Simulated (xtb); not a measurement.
**C3H8OS (SMILES COCSC) at GFN2-xTB**

What is the vertical ionisation energy of C3H8OS at GFN2-xTB? 

The calculation is run with xtb 6.7.1.

8 further runs of the same task are left out: 8 set aside as unsound or not needed.

**1. The structure to begin with**

C3H8OS has 13 atoms, charge 0, and is taken as a singlet. SMILES: `COCSC`. The shape is that of a PBE0-D4/def2-TZVP optimisation. This is one conformer, not always the lowest.

Bond lengths: C1–O2 1.407 Å, O2–C3 1.392 Å, C3–S4 1.809 Å, S4–C5 1.798 Å, C1–H6 1.098 Å, C1–H7 1.095 Å, C1–H8 1.090 Å, C3–H9 1.091 Å, C3–H10 1.098 Å, C5–H11 1.090 Å, C5–H12 1.090 Å, C5–H13 1.092 Å. Some angles: C1–O2–C3 113.7°, O2–C3–S4 115.4°, C3–S4–C5 98.9°, O2–C1–H6 111.0°, O2–C1–H7 111.4°, O2–C1–H8 107.1°, O2–C3–H9 106.5°, O2–C3–H10 111.7°, S4–C3–H9 108.9°, S4–C3–H10 105.1°.

**2. Energy and forces at GFN2-xTB**

Contents of input.inp:

```
$chrg 0
$spin 0
$end
```

Contents of mol.xyz:

```xyz
13
C3H8OS
C     -1.290300     1.172200     0.934600
O     -0.030000     1.183700     0.309700
C      0.806700     0.148400     0.718000
S      0.329300    -1.504100     0.156900
C      0.573500    -1.280500    -1.610800
H     -1.190200     1.273200     2.023800
H     -1.835600     0.247800     0.715600
H     -1.847700     2.024400     0.547200
H      1.799500     0.380100     0.328300
H      0.858200     0.075400     1.812800
H      0.246600    -2.197400    -2.101300
H     -0.026200    -0.447600    -1.977300
H      1.626500    -1.110400    -1.842700
```

Started as:

```bash
$ xtb mol.xyz --gfn 2 --grad --input input.inp > xtb.out 2> xtb.err
```

Standard output:

```text
* xtb version 6.7.1
[...]
          :  # basis functions                  34          :
[...]
          :  # electrons                        32          :
[...]
          :  Hamiltonian                  GFN2-xTB          :
[...]
          :  net charge                          0          :
          :  unpaired electrons                  0          :
[...]
   *** convergence criteria satisfied after 11 iterations ***
[...]
         ::                     SUMMARY                     ::
         :::::::::::::::::::::::::::::::::::::::::::::::::::::
         :: total energy             -17.796118019862 Eh    ::
         :: gradient norm              0.020178383311 Eh/a0 ::
         :: HOMO-LUMO gap              4.435618571885 eV    ::
         ::.................................................::
         :: SCC energy               -17.959948966185 Eh    ::
         :: -> isotropic ES            0.019775188046 Eh    ::
         :: -> anisotropic ES          0.001231210600 Eh    ::
         :: -> anisotropic XC          0.007679306984 Eh    ::
         :: -> dispersion             -0.007295639516 Eh    ::
         :: repulsion energy           0.163830946323 Eh    ::
         :: add. restraining           0.000000000000 Eh    ::
         :: total charge               0.000000000000 e     ::
         :::::::::::::::::::::::::::::::::::::::::::::::::::::
[...]
        16        2.0000           -0.3654513              -9.9444 (HOMO)
        17                         -0.2024453              -5.5088 (LUMO)
[...]
     #   Z          covCN         q      C6AA      α(0)
     1   6 C        3.656     0.042    20.161     6.446
     2   8 O        1.707    -0.300    18.987     5.883
     3   6 C        3.703     0.132    18.574     6.162
     4  16 S        1.947    -0.221   150.493    20.647
     5   6 C        3.744    -0.043    21.421     6.602
     6   1 H        0.923     0.031     2.567     2.506
     7   1 H        0.924     0.046     2.371     2.408
     8   1 H        0.925     0.059     2.208     2.324
     9   1 H        0.924     0.054     2.267     2.355
    10   1 H        0.924     0.037     2.488     2.467
    11   1 H        0.925     0.059     2.212     2.326
    12   1 H        0.925     0.057     2.237     2.339
    13   1 H        0.924     0.046     2.366     2.405
[...]
molecular dipole:
                 x           y           z       tot (Debye)
 q only:       -0.093       0.170      -0.059
   full:        0.026       0.429      -0.168       1.173
molecular quadrupole (traceless):
[...]
          | TOTAL ENERGY              -17.796118019862 Eh   |
          | GRADIENT NORM               0.020178383311 Eh/α |
          | HOMO-LUMO GAP               4.435618571885 eV   |
           -------------------------------------------------
[...]
```

Standard error:

```text
normal termination of xtb
```

Wall time 0.055 s (1 thread of Intel Xeon Platinum 8259CL at 2.50GHz (Skylake/Cascade Lake), shared host).

**3. The doublet cation at the same level**

Contents of coord:

```
$coord angs
    -1.2903000     1.1722000     0.9346000  C
    -0.0300000     1.1837000     0.3097000  O
     0.8067000     0.1484000     0.7180000  C
     0.3293000    -1.5041000     0.1569000  S
     0.5735000    -1.2805000    -1.6108000  C
    -1.1902000     1.2732000     2.0238000  H
    -1.8356000     0.2478000     0.7156000  H
    -1.8477000     2.0244000     0.5472000  H
     1.7995000     0.3801000     0.3283000  H
     0.8582000     0.0754000     1.8128000  H
     0.2466000    -2.1974000    -2.1013000  H
    -0.0262000    -0.4476000    -1.9773000  H
     1.6265000    -1.1104000    -1.8427000  H
$end
```

Started as:

```bash
$ xtb coord --json -c 1 --uhf 1 --grad -P 1 | tee xtb.out
```

Standard output:

```text
* xtb version 6.7.1
[...]
          :  # basis functions                  34          :
[...]
          :  # electrons                        31          :
[...]
          :  Hamiltonian                  GFN2-xTB          :
[...]
          :  net charge                          1          :
          :  unpaired electrons                  1          :
[...]
   *** convergence criteria satisfied after 14 iterations ***
[...]
         ::                     SUMMARY                     ::
         :::::::::::::::::::::::::::::::::::::::::::::::::::::
         :: total energy             -17.307561945099 Eh    ::
         :: gradient norm              0.034188979125 Eh/a0 ::
         :: HOMO-LUMO gap              5.168653342219 eV    ::
         ::.................................................::
         :: SCC energy               -17.471392891422 Eh    ::
         :: -> isotropic ES            0.103380692338 Eh    ::
         :: -> anisotropic ES         -0.003757913066 Eh    ::
         :: -> anisotropic XC          0.006700364834 Eh    ::
         :: -> dispersion             -0.006307394049 Eh    ::
         :: repulsion energy           0.163830946323 Eh    ::
         :: add. restraining           0.000000000000 Eh    ::
         :: total charge               1.000000000000 e     ::
         :::::::::::::::::::::::::::::::::::::::::::::::::::::
[...]
        16        1.0375           -0.5985817             -16.2882 (HOMO)
        17                         -0.4086372             -11.1196 (LUMO)
[...]
     #   Z          covCN         q      C6AA      α(0)
     1   6 C        3.656     0.008    20.739     6.537
     2   8 O        1.707    -0.213    17.537     5.654
     3   6 C        3.703     0.056    19.787     6.360
     4  16 S        1.947     0.323   128.578    19.085
     5   6 C        3.744    -0.129    23.056     6.850
     6   1 H        0.923     0.103     1.757     2.073
     7   1 H        0.924     0.083     1.944     2.181
     8   1 H        0.925     0.121     1.608     1.983
     9   1 H        0.924     0.134     1.508     1.921
    10   1 H        0.924     0.105     1.740     2.063
    11   1 H        0.925     0.128     1.547     1.945
    12   1 H        0.925     0.139     1.471     1.897
    13   1 H        0.924     0.143     1.443     1.879
[...]
molecular dipole:
                 x           y           z       tot (Debye)
 q only:        0.311      -1.137       0.004
   full:        0.410      -1.083       0.006       2.943
molecular quadrupole (traceless):
[...]
          | TOTAL ENERGY              -17.307561945099 Eh   |
          | GRADIENT NORM               0.034188979125 Eh/α |
          | HOMO-LUMO GAP               5.168653342219 eV   |
           -------------------------------------------------
[...]
```

Standard error:

```text
normal termination of xtb
```

Wall time 0.08 s (1 thread of Intel Xeon Platinum 8259CL at 2.50GHz (Skylake/Cascade Lake), shared host).

**4. Outcome**

Level: GFN2-xTB.

```
                                          quantity          value
                      singlet C3H8OS: total energy   -17.79612 Eh
                     singlet C3H8OS: dipole moment         1.17 D
                       singlet C3H8OS: HOMO energy       -9.94 eV
                       singlet C3H8OS: LUMO energy       -5.51 eV
                     singlet C3H8OS: HOMO–LUMO gap        4.44 eV
                 singlet C3H8OS: dispersion energy  -19.15 kJ/mol
          singlet C3H8OS: largest force on an atom     0.644 eV/Å
    singlet C3H8OS: mean polarisability (D4 model)     64.9 bohr³
                      doublet cation: total energy   -17.30756 Eh
       doublet cation: HOMO energy (partly filled)      -16.29 eV
                       doublet cation: LUMO energy      -11.12 eV
                 doublet cation: dispersion energy  -16.56 kJ/mol
          doublet cation: largest force on an atom     1.192 eV/Å
    doublet cation: mean polarisability (D4 model)     60.4 bohr³
vertical ionisation energy (to the doublet cation)      13.294 eV
```

**Reading.** Removing an electron at fixed nuclei costs 13.29 eV (1283 kJ/mol). The largest force (singlet C3H8OS) is 0.64 eV/Å: the shape isn't a stationary point for this species at this level. No empirical shift is applied, and without it xTB methods put this difference several eV too high. Mulliken charges (singlet C3H8OS) run from -0.30 on O2 to +0.13 on C3. Mulliken charges (doublet cation) run from -0.21 on O2 to +0.32 on S4.
